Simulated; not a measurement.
Hexagonal-diamond Ge (model structure): properties by level of theory

| level (code) | lattice constant a (Å) | c axis length (Å) |
|---|---|---|
| PBE-D3(BJ) | 4.014 | 6.627 |
| r²SCAN-D4 | 3.983 | 6.580 |
| r²SCAN+rVV10 | 3.981 | 6.581 |
| HSE06 | 4.006 | 6.601 |

The program's density-functional and Hartree–Fock values are scalar-relativistic unless marked +SOC, with PAW data made under PBE.

Computed values are for the static lattice.

A model structure was made by putting elements into a prototype or built by hand; it is no filed structure, need not be a known phase, and can be a saddle point held by its symmetry.

The program is a first-principles code.
